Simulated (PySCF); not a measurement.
# C₄H₆F₂: spin-spin couplings at several levels of theory

How much do the spin-spin couplings of C₄H₆F₂ (`F[C@@H]1CC[C@@H]1F`) depend on the level of theory, and what does each level cost?

Programs: PySCF 2.14.0, with density-fitted response routines of our own. Each step states its level of theory. These are calculated values for one molecule in the gas phase, unless marked as measured. Atoms are numbered from 0 throughout.

## 1. Starting geometry

12 atoms, charge 0, multiplicity 1; geometry from: GFN2-xTB. The atoms were then displaced at random by about 0.01 Å, so the start is not that level's minimum.

Bonds of the start (Å): F0–C1 1.38, C1–C2 1.52, C2–C3 1.53, C3–C4 1.57, C4–F5 1.38, C4–C1 1.54, C1–H6 1.08, C2–H7 1.11, C2–H8 1.07, C3–H9 1.08, C3–H10 1.07, C4–H11 1.08.

## 2. Optimising the geometry at PBE0-D3(BJ)/def2-SVP

The job: settings as JSON, then the geometry in Å.

```
{"job": {"xc": "PBE0", "basis": "def2-SVP", "d3": "d3bj", "grid": 1, "shake": 0.01, "kind": "geom"}, "charge": 0, "multiplicity": 1}
F     -0.810410    -1.837410     0.909560
C     -0.559840    -0.912250    -0.080410
C      0.908580    -0.551740    -0.250570
C      0.601680     0.945750    -0.144420
C     -0.870980     0.562380     0.247010
F     -1.127170     0.791780     1.579600
H     -1.044590    -1.263250    -0.984850
H      1.530080    -0.899820     0.596910
H      1.388990    -0.869110    -1.150500
H      1.095170     1.498980     0.636820
H      0.612280     1.476410    -1.075850
H     -1.684080     1.029990    -0.292340
```

Command:

```
> OMP_NUM_THREADS=1 python probes_run.py task.json out
```

This one command runs all jobs of the session in turn.

The program printed:

```text
step   0  E = -355.04333394  max force = 0.036746
step   1  E = -355.04878090  max force = 0.006888
step   2  E = -355.04906378  max force = 0.003056
step   3  E = -355.04923493  max force = 0.003246
step   4  E = -355.04962200  max force = 0.005260
step   5  E = -355.04991976  max force = 0.007004
step   6  E = -355.05010389  max force = 0.004379
step   7  E = -355.05017993  max force = 0.000673
step   8  E = -355.05018220  max force = 0.000523
step   9  E = -355.05018218  max force = 0.000353
optimisation converged
```

Run time: 48 s. Hardware: 1 thread of Arm Neoverse V1, shared host; peak memory 0.48 GiB.

The steps of the relaxation:

| step | energy from step 0 (eV) | largest force component (eV/Å) |
| --- | --- | --- |
| 0 | 0.0000 | 1.8896 |
| 1 | -0.1482 | 0.3542 |
| 2 | -0.1559 | 0.1571 |
| 3 | -0.1606 | 0.1669 |
| 4 | -0.1711 | 0.2705 |
| 5 | -0.1792 | 0.3602 |
| 6 | -0.1842 | 0.2252 |
| 7 | -0.1863 | 0.0346 |
| 8 | -0.1864 | 0.0269 |
| 9 | -0.1864 | 0.0182 |

Distances of close pairs at the start and the end, largest changes first:

| bond | before (Å) | after (Å) | change (Å) |
| --- | --- | --- | --- |
| C3–C4 | 1.571 | 1.534 | -0.037 |
| C2–H8 | 1.068 | 1.099 | +0.030 |
| C3–H10 | 1.072 | 1.100 | +0.028 |
| C3–H9 | 1.077 | 1.098 | +0.021 |
| F0–C1 | 1.378 | 1.357 | -0.021 |
| C4–H11 | 1.082 | 1.102 | +0.020 |
| C1–H6 | 1.085 | 1.104 | +0.020 |
| C2–C3 | 1.532 | 1.545 | +0.012 |

The next job starts from the end point, and lists it.

| at the end point | value |
| --- | --- |
| point group (found at 0.08 Å tolerance) | C1 |
| rotational constants (GHz, main isotopes) | 4.882, 3.835, 2.611 |
| dipole moment (D) | 2.75 |

## 3. J couplings: LDA/pcJ-1

The job: settings as JSON, then the geometry in Å.

```
{"job": {"kind": "j", "xc": "LDA", "basis": "pcJ-1"}, "charge": 0, "multiplicity": 1}
F     -1.057108    -1.895783     0.558780
C     -0.590515    -0.853532    -0.174473
C      0.913898    -0.580229    -0.184840
C      0.555424     0.922311    -0.201121
C     -0.816488     0.559136     0.381437
F     -0.766149     0.543631     1.750724
H     -0.993521    -0.925485    -1.200182
H      1.346237    -0.867562     0.783967
H      1.518852    -1.000324    -1.000331
H      1.156885     1.600590     0.419240
H      0.474834     1.335312    -1.217239
H     -1.711821     1.122538     0.072528
```

Method: LDA/pcJ-1 indirect spin-spin coupling, non-relativistic, gas phase.

The program printed:

```text
coarse grid: 10240 points
cycle   1  E = -352.8668876400  dE =  5.554e-01  |g| = 6.546e-01  |ddm| = 2.756e+00
cycle   2  E = -352.7359696046  dE =  1.309e-01  |g| = 1.115e+00  |ddm| = 1.517e+00
cycle   3  E = -352.9416523357  dE = -2.057e-01  |g| = 1.267e-01  |ddm| = 9.765e-01
cycle   4  E = -352.9430156019  dE = -1.363e-03  |g| = 9.033e-02  |ddm| = 1.505e-01
cycle   5  E = -352.9446701542  dE = -1.655e-03  |g| = 1.056e-02  |ddm| = 7.652e-02
cycle   6  E = -352.9446905823  dE = -2.043e-05  |g| = 3.716e-03  |ddm| = 1.212e-02
cycle   7  E = -352.9446932693  dE = -2.687e-06  |g| = 6.541e-04  |ddm| = 3.555e-03
final grid: 100272 points
cycle   8  E = -352.9875816415  dE = -1.671e-04  |g| = 6.907e-03  |ddm| = 2.321e-02
cycle   9  E = -352.9875625267  dE =  1.911e-05  |g| = 1.192e-02  |ddm| = 1.305e-02
cycle  10  E = -352.9875883964  dE = -2.587e-05  |g| = 1.505e-03  |ddm| = 9.615e-03
cycle  11  E = -352.9875885307  dE = -1.343e-07  |g| = 9.267e-04  |ddm| = 1.774e-03
cycle  12  E = -352.9875886993  dE = -1.686e-07  |g| = 4.238e-05  |ddm| = 7.861e-04
cycle  13  E = -352.9875886996  dE = -2.860e-10  |g| = 2.086e-05  |ddm| = 5.390e-05
converged SCF energy = -352.9875886996

Indirect spin-spin couplings (Hz)
  i      j    bonds     total        FC       PSO       DSO        SD
  0 F    1 C    1   -310.021  -338.184    11.863     0.912    15.388
  0 F    2 C    2      9.947     4.958     2.376    -0.089     2.703
  0 F    3 C    3     12.167    15.361    -2.900    -0.370     0.076
  0 F    4 C    2      7.830     4.485     0.153    -0.007     3.198
  0 F    5 F    3      0.737   -13.477    10.605     0.108     3.501
  0 F    6 H    2     42.441    37.994     8.349    -1.040    -2.862
  0 F    7 H    3     18.165    16.733     1.600     0.191    -0.358
  0 F    8 H    3      2.968     1.630     2.315    -1.132     0.155
  0 F    9 H    4     13.185    14.116     0.796    -1.570    -0.157
  0 F   10 H    4     -4.589    -3.127     0.101    -1.625     0.061
  0 F   11 H    3     -0.053    -0.960     1.758    -1.103     0.253
  1 C    2 C    1     16.178    16.114    -0.228     0.292         -
  1 C    3 C    2      0.854     0.731     0.020     0.103         -
  1 C    4 C    1     17.421    17.012     0.061     0.348         -
  1 C    5 F    2      9.561     8.524    -1.241     0.082     2.196
  1 C    6 H    1    120.634   119.905    -0.627     1.356         -
  1 C    7 H    2     -5.016    -5.177     0.085     0.076         -
  1 C    8 H    2     -1.036    -1.017     0.050    -0.070         -
  1 C    9 H    3     15.130    15.186     0.356    -0.412         -
  1 C   10 H    3     -0.121    -0.211     0.079     0.011         -
  1 C   11 H    2      1.105     1.063     0.080    -0.038         -
  2 C    3 C    1     14.375    13.441     0.707     0.227         -
  2 C    4 C    2     -4.137    -4.042    -0.178     0.083         -
  2 C    5 F    3     -0.299    -0.413     0.350    -0.050    -0.186
  2 C    6 H    2      0.182     0.188     0.063    -0.069         -
  2 C    7 H    1    109.253   107.645     0.620     0.988         -
  2 C    8 H    1    114.917   113.357     0.677     0.883         -
  2 C    9 H    2     -0.102    -0.269     0.352    -0.185         -
  2 C   10 H    2     -1.925    -2.130     0.343    -0.138         -
  2 C   11 H    3      8.732     8.835     0.413    -0.516         -
  3 C    4 C    1     15.797    15.727    -0.213     0.282         -
  3 C    5 F    2     11.827     7.918     2.584    -0.019     1.343
  3 C    6 H    3     -0.050    -0.113     0.119    -0.056         -
  3 C    7 H    2     -2.889    -3.095     0.279    -0.073         -
  3 C    8 H    2     -0.343    -0.524     0.404    -0.222         -
  3 C    9 H    1    117.826   116.324     0.580     0.922         -
  3 C   10 H    1    106.165   104.380     0.879     0.906         -
  3 C   11 H    2      2.068     2.121     0.145    -0.197         -
  4 C    5 F    1   -267.507  -309.236    22.303     0.921    18.504
  4 C    6 H    2      5.453     5.342    -0.003     0.114         -
  4 C    7 H    3      0.943     1.106    -0.133    -0.030         -
  4 C    8 H    3     11.562    11.721     0.278    -0.437         -
  4 C    9 H    2     -3.594    -3.766     0.226    -0.054         -
  4 C   10 H    2      3.084     2.955     0.102     0.027         -
  4 C   11 H    1    133.242   132.711    -0.757     1.288         -
  5 F    6 H    3     15.280    16.341     1.076    -1.986    -0.151
  5 F    7 H    4     -0.233    -0.692    -0.051     0.686    -0.177
  5 F    8 H    4     -1.498    -1.621     2.098    -1.735    -0.240
  5 F    9 H    3     27.501    26.292     1.162     0.213    -0.167
  5 F   10 H    3     28.053    28.472     1.711    -1.927    -0.204
  5 F   11 H    2     50.927    45.730     9.276    -0.985    -3.094
  6 H    7 H    3      7.823     7.909     2.538    -2.624         -
  6 H    8 H    3      6.624     6.666    -0.066     0.025         -
  6 H    9 H    4     -1.283    -1.205     2.056    -2.134         -
  6 H   10 H    4      0.941     0.948    -0.662     0.655         -
  6 H   11 H    3      3.712     3.667    -0.186     0.230         -
  7 H    8 H    2     -7.410    -7.597     2.315    -2.127         -
  7 H    9 H    3     10.051    10.065    -0.129     0.114         -
  7 H   10 H    3     10.267    10.304     2.532    -2.569         -
  7 H   11 H    4     -0.831    -0.655     2.144    -2.320         -
  8 H    9 H    3      1.278     1.352     1.596    -1.670         -
  8 H   10 H    3      7.066     7.123     0.164    -0.221         -
  8 H   11 H    4      3.483     3.589     1.857    -1.963         -
  9 H   10 H    2     -9.478    -9.656     2.364    -2.187         -
  9 H   11 H    3     -0.239    -0.153     1.492    -1.578         -
 10 H   11 H    3      3.641     3.674    -0.008    -0.026         -
```

Run time: 20 s. Hardware: 1 thread of Arm Neoverse V1, shared host; peak memory 0.73 GiB.

A choice of the couplings up to four bonds, sorted by the number of bonds, with means over like pairs; isotopes 13C, 19F, 1H:

| pair | bonds | J (Hz) | Fermi contact (Hz) | dihedral (°) |
| --- | --- | --- | --- | --- |
| F0–C1 | 1 | -288.8 | -323.7 | – |
| C1–H6 | 1 | 126.9 | 126.3 | – |
| C2–H7 | 1 | 113.5 | 112.0 | – |
| C2–H8 | 1 | 110.5 | 108.9 | – |
| C1–C4 | 1 | 17.4 | 17.0 | – |
| C1–C2 | 1 | 16.0 | 15.9 | – |
| C2–C3 | 1 | 14.4 | 13.4 | – |
| F0–H6 | 2 | 46.7 | 41.9 | – |
| F0–C2 | 2 | 10.9 | 6.4 | – |
| F0–C4 | 2 | 8.7 | 6.5 | – |
| H7–H8 | 2 | -8.4 | -8.6 | – |
| C1–H7 | 2 | -4.3 | -4.5 | – |
| C1–H11 | 2 | 3.3 | 3.2 | – |
| C1–C3 | 2 | -1.6 | -1.7 | – |
| C2–H9 | 2 | -1.5 | -1.7 | – |
| C2–H10 | 2 | -1.1 | -1.3 | – |
| F0–H7 | 3 | 22.8 | 21.5 | -32 |
| F0–H8 | 3 | 15.5 | 15.1 | – |
| H7–H9 | 3 | 10.1 | 10.1 | 30 |
| C1–H9 | 3 | 8.0 | 8.1 | – |
| F0–H11 | 3 | 7.6 | 7.7 | – |
| H8–H10 | 3 | 7.1 | 7.1 | 30 |
| F0–C3 | 3 | 5.9 | 7.5 | – |
| H7–H10 | 3 | 5.8 | 5.8 | – |
| C1–H10 | 3 | 5.7 | 5.8 | – |
| F0–H9 | 4 | 6.5 | 6.7 | – |
| F0–H10 | 4 | -3.0 | -2.4 | – |
| H6–H10 | 4 | 2.2 | 2.3 | – |
| H6–H9 | 4 | -1.1 | -0.9 | – |

Means hide unlike values in this fixed geometry: C1–H11 from 1.1 to 5.5 Hz; C1–C3 from -4.1 to 0.9 Hz; F0–H8 from 3.0 to 28.1 Hz. They hold only if the pairs exchange fast.

The spin-dipole term was solved for some atoms only; pairs without it lack that part.

## 4. Indirect couplings: PBE/pcJ-1

Settings changed since step 3:

```diff
@@ -1,2 +1,2 @@
-{"job": {"kind": "j", "xc": "LDA", "basis": "pcJ-1"}, "charge": 0, "multiplicity": 1}
+{"job": {"kind": "j", "xc": "PBE", "basis": "pcJ-1"}, "charge": 0, "multiplicity": 1}
 F     -1.057108    -1.895783     0.558780
```

Method: PBE/pcJ-1 indirect spin-spin coupling, non-relativistic, gas phase.

The program printed:

```text
coarse grid: 10240 points
cycle   1  E = -355.1524368194  dE =  5.844e-01  |g| = 6.693e-01  |ddm| = 2.747e+00
cycle   2  E = -355.0143825429  dE =  1.381e-01  |g| = 1.154e+00  |ddm| = 1.553e+00
cycle   3  E = -355.2285044288  dE = -2.141e-01  |g| = 1.297e-01  |ddm| = 1.023e+00
cycle   4  E = -355.2307512846  dE = -2.247e-03  |g| = 7.483e-02  |ddm| = 1.477e-01
cycle   5  E = -355.2319212261  dE = -1.170e-03  |g| = 9.626e-03  |ddm| = 6.406e-02
cycle   6  E = -355.2319384881  dE = -1.726e-05  |g| = 3.533e-03  |ddm| = 1.096e-02
cycle   7  E = -355.2319409126  dE = -2.425e-06  |g| = 6.830e-04  |ddm| = 3.472e-03
final grid: 100272 points
cycle   8  E = -355.2976861912  dE = -2.035e-04  |g| = 1.663e-02  |ddm| = 3.186e-02
cycle   9  E = -355.2975292256  dE =  1.570e-04  |g| = 3.368e-02  |ddm| = 3.647e-02
cycle  10  E = -355.2977427183  dE = -2.135e-04  |g| = 2.567e-03  |ddm| = 2.467e-02
cycle  11  E = -355.2977438667  dE = -1.148e-06  |g| = 9.181e-04  |ddm| = 3.105e-03
cycle  12  E = -355.2977440098  dE = -1.431e-07  |g| = 1.260e-04  |ddm| = 7.705e-04
cycle  13  E = -355.2977440125  dE = -2.701e-09  |g| = 5.258e-05  |ddm| = 1.480e-04
cycle  14  E = -355.2977440131  dE = -5.922e-10  |g| = 1.148e-05  |ddm| = 5.170e-05
converged SCF energy = -355.2977440131

Indirect spin-spin couplings (Hz)
  i      j    bonds     total        FC       PSO       DSO        SD
  0 F    1 C    1   -322.916  -348.502     8.903     0.914    15.769
  0 F    2 C    2     16.111    11.353     1.953    -0.089     2.894
  0 F    3 C    3     13.065    16.092    -2.738    -0.370     0.081
  0 F    4 C    2     14.447    10.970     0.094    -0.007     3.390
  0 F    5 F    3      4.729    -9.527    10.074     0.108     4.075
  0 F    6 H    2     52.307    48.316     8.147    -1.042    -3.115
  0 F    7 H    3     16.792    15.449     1.546     0.190    -0.394
  0 F    8 H    3      2.673     1.416     2.208    -1.133     0.181
  0 F    9 H    4     14.194    15.192     0.746    -1.570    -0.174
  0 F   10 H    4     -4.275    -2.843     0.133    -1.625     0.060
  0 F   11 H    3     -0.265    -1.151     1.722    -1.104     0.268
  1 C    2 C    1     26.286    26.266    -0.271     0.292         -
  1 C    3 C    2     -0.829    -0.941     0.009     0.103         -
  1 C    4 C    1     28.472    28.120     0.004     0.347         -
  1 C    5 F    2     15.353    14.441    -1.310     0.083     2.139
  1 C    6 H    1    143.135   142.417    -0.633     1.351         -
  1 C    7 H    2     -6.961    -7.106     0.070     0.075         -
  1 C    8 H    2     -2.226    -2.213     0.058    -0.071         -
  1 C    9 H    3     16.956    17.013     0.356    -0.412         -
  1 C   10 H    3      0.229     0.149     0.069     0.011         -
  1 C   11 H    2      0.771     0.724     0.085    -0.039         -
  2 C    3 C    1     22.917    22.134     0.556     0.227         -
  2 C    4 C    2     -5.691    -5.579    -0.195     0.083         -
  2 C    5 F    3     -0.536    -0.632     0.344    -0.049    -0.199
  2 C    6 H    2     -0.746    -0.737     0.061    -0.070         -
  2 C    7 H    1    130.419   128.872     0.565     0.982         -
  2 C    8 H    1    136.202   134.698     0.625     0.879         -
  2 C    9 H    2     -1.240    -1.393     0.338    -0.186         -
  2 C   10 H    2     -3.270    -3.456     0.325    -0.138         -
  2 C   11 H    3     10.056    10.163     0.409    -0.516         -
  3 C    4 C    1     25.127    25.087    -0.242     0.282         -
  3 C    5 F    2     17.377    14.126     1.987    -0.019     1.283
  3 C    6 H    3      0.192     0.135     0.112    -0.055         -
  3 C    7 H    2     -4.646    -4.836     0.263    -0.074         -
  3 C    8 H    2     -1.260    -1.424     0.386    -0.223         -
  3 C    9 H    1    139.283   137.836     0.530     0.917         -
  3 C   10 H    1    126.617   124.901     0.814     0.901         -
  3 C   11 H    2      1.889     1.936     0.152    -0.198         -
  4 C    5 F    1   -279.226  -318.166    18.804     0.924    19.212
  4 C    6 H    2      4.614     4.508    -0.007     0.113         -
  4 C    7 H    3      1.206     1.366    -0.130    -0.029         -
  4 C    8 H    3     13.037    13.193     0.281    -0.437         -
  4 C    9 H    2     -5.039    -5.198     0.215    -0.055         -
  4 C   10 H    2      1.706     1.586     0.093     0.027         -
  4 C   11 H    1    156.700   156.180    -0.764     1.284         -
  5 F    6 H    3     15.979    17.092     1.069    -1.987    -0.195
  5 F    8 H    4     -1.618    -1.727     2.076    -1.735    -0.232
  5 F    9 H    3     26.063    24.961     1.103     0.213    -0.214
  5 F   10 H    3     28.433    28.971     1.645    -1.927    -0.256
  5 F   11 H    2     59.990    55.306     9.044    -0.986    -3.375
  6 H    7 H    3      9.371     9.458     2.541    -2.627         -
  6 H    8 H    3      7.526     7.565    -0.061     0.023         -
  6 H    9 H    4     -1.563    -1.486     2.059    -2.135         -
  6 H   10 H    4      1.077     1.083    -0.661     0.656         -
  6 H   11 H    3      4.106     4.062    -0.184     0.228         -
  7 H    8 H    2    -10.547   -10.738     2.328    -2.136         -
  7 H    9 H    3     11.467    11.480    -0.125     0.112         -
  7 H   10 H    3     12.131    12.169     2.534    -2.572         -
  7 H   11 H    4     -0.936    -0.764     2.149    -2.321         -
  8 H    9 H    3      1.770     1.841     1.601    -1.672         -
  8 H   10 H    3      8.101     8.156     0.168    -0.223         -
  8 H   11 H    4      4.672     4.777     1.859    -1.965         -
  9 H   10 H    2    -13.027   -13.210     2.377    -2.195         -
  9 H   11 H    3     -0.103    -0.019     1.496    -1.580         -
 10 H   11 H    3      4.127     4.157    -0.003    -0.028         -
```

It took 30 s on 1 thread of Arm Neoverse V1, shared host; peak memory 0.84 GiB.

This run: J(F0,C1) -301.1 Hz, J(C1,H6) 149.9 Hz, J(C2,H7) 134.9 Hz (means over like pairs).

(Part 1 of 4 ends here.)
